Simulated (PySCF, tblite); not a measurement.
## Complex of aluminium trifluoride and acetonitrile

A gas-phase complex of aluminium trifluoride and acetonitrile; neutral, singlet. The structure comes from a short search (6 tight-binding starts) and was relaxed by PBE0-D3(BJ)/def2-SVPD; another way of binding may lie lower. Frequencies by PBE0-D3(BJ)/def2-SVPD show no clear imaginary mode.

| part | name | SMILES | atoms | charge | multiplicity |
| --- | --- | --- | --- | --- | --- |
| 1 | aluminium trifluoride | [F][Al]([F])[F] | 1–4 | 0 | 1 |
| 2 | acetonitrile | CC#N | 5–10 | 0 | 1 |

Coordinates in Å:
```
F1      0.231   -1.062    0.944
Al2    -0.238    0.132   -0.136
F3      0.972    0.810   -1.078
F4     -1.469    1.156    0.363
C5     -2.455   -2.330   -3.284
C6     -1.753   -1.559   -2.286
N7     -1.198   -0.943   -1.492
H8     -2.346   -3.400   -3.063
H9     -3.519   -2.060   -3.271
H10    -2.034   -2.116   -4.276
```

Contacts between parts, classed by geometry: Al2···N7 1.978 Å (bond).

The parts are joined by the bond Al2–N7, so these are energies of forming such bonds; deforming the relaxed parts to their shape in the adduct costs 7.0 kcal/mol, which the interaction energies leave out.

Interaction energies are complex less parts, with the parts frozen as they stand in it; counterpoise-corrected, in kcal/mol (PySCF).

Question: How strongly do the parts interact, level by level?

Answer: 
| level | interaction | superposition error removed |
| --- | --- | --- |
| wB97M-D3(BJ)/def2-SVPD | -39.46 | -2.46 |
| PBE0-D3(BJ)/def2-SVPD | -40.99 | -2.45 |

Question: What holds them together? Decompose the wB97M-D3(BJ)/def2-SVPD energy: frozen parts, their antisymmetrised product, then relaxation.

Answer: electrostatic -54.1, Pauli repulsion +47.2, orbital relaxation -33.6, dispersion correction -1.5 kcal/mol, which sum to the value before the counterpoise correction; the Pauli term holds the exchange-correlation of the frozen density too. Of the attraction, 61 % is electrostatic, 38 % is orbital relaxation, 2 % is dispersion correction.

The parts were also relaxed and run alone, at the levels used for the complex: shieldings by PBE0/pcSseg-1; core levels by delta-SCF with SCAN, pcX-2 on the ionised atom and pcseg-1 elsewhere, spin-free X2C (2p3/2 is the spin-free 2p value less a third of a first-order spin-orbit splitting).

Values alone: shielding of Al2 (ppm): 507.4; shielding of N7 (ppm): -39.4; F1 1s core level (eV): 693.01; Al2 2p3/2 core level (eV): 83.71; N7 1s core level (eV): 405.35.

Question: How do these values change when the complex forms?

Answer: 
| property | alone | in the complex | change |
| --- | --- | --- | --- |
| shielding of Al2 (ppm) | 507.4 | 524.1 | +16.7 |
| shielding of N7 (ppm) | -39.4 | 39.6 | +79.0 |
| F1 1s core level (eV) | 693.01 | 690.96 | -2.05 |
| Al2 2p3/2 core level (eV) | 83.71 | 81.10 | -2.61 |
| N7 1s core level (eV) | 405.35 | 407.71 | +2.36 |

The core-hole state of N7 is spin-contaminated (⟨S²⟩ 0.81 against 0.75 for a pure doublet), so that value and differences from it are less sure.
